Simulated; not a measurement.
Input (X2C-CCSD(T)/cc-pVTZ-DK):

Input:
```yaml
crystal:
  periodic: [false, false, false]
  atoms:
    - {symbol: C, position_ang: [0.02626120, 0.80023624, -0.00162620]}
    - {symbol: N, position_ang: [-0.02330573, -0.71017665, 0.00144319]}
    - {symbol: H, position_ang: [-0.99358514, 1.17371220, -0.00278660]}
    - {symbol: H, position_ang: [-0.51214923, -1.06595556, 0.82736530]}
    - {symbol: H, position_ang: [-0.51150715, -1.06933122, -0.82339698]}
    - {symbol: H, position_ang: [0.55255591, 1.12478962, 0.89126304]}
    - {symbol: H, position_ang: [0.55325085, 1.12113599, -0.89542565]}
    - {symbol: H, position_ang: [0.91700769, -1.11453191, 0.00263580]}
basis:
  gaussian:
    orbitals: cc-pVTZ-DK
total_charge: 1
magnetization: {spin_polarized: false}
correlation: {method: ccsd_t, electrons: outside_noble_gas}
```

Output:

```
Functional definition: HF
integrals: 0.31 GiB planned
803 factors; integrals over basis functions are off by at most 1.1e-3 eV
mean field: 0.32 GiB planned
mean field evaluation 1: about -2599.3477 eV, gradient 4.3e1 eV
mean field evaluation 2: about -2599.3486 eV, gradient 4.3e1 eV
mean field evaluation 4: about -2603.0477 eV, gradient 2.6e0 eV
mean field evaluation 8: about -2603.0727 eV, gradient 8.8e-5 eV
mean field evaluation 16: about -2603.0727 eV, gradient 1.5e-1 eV
mean field -2603.07266103 eV, -95.6611558668 hartree, gradient 1.3e-6 eV, S^2 0.000000; 0 other end points of the search recorded, 0 dependent functions left out
2 core orbitals not correlated
reference -2603.07266103 eV, -95.6611558668 hartree; 7, 7 occupied and 135, 135 virtual orbitals, 803 factors
second order -10.81572892 eV of doubles, -0.00000000 eV of singles
coupled cluster: 0.62 GiB planned
cycle   1  -11.27978710 eV  change   -4.6e-1 eV  update   5.4e-2
cycle   2  -11.53772920 eV  change   -2.6e-1 eV  update   1.6e-2
cycle   3  -11.56580295 eV  change   -2.8e-2 eV  update   4.9e-3
cycle   4  -11.56630765 eV  change   -5.0e-4 eV  update   1.1e-3
cycle   5  -11.56679147 eV  change   -4.8e-4 eV  update   2.6e-4
cycle   6  -11.56681633 eV  change   -2.5e-5 eV  update   6.8e-5
cycle   7  -11.56681451 eV  change    1.8e-6 eV  update   1.7e-5
perturbative correction -0.36888799 eV, -0.0135563837 hartree
Total energy: -2615.00836353 eV, -96.0997848435 hartree
Relativity: scalar
```
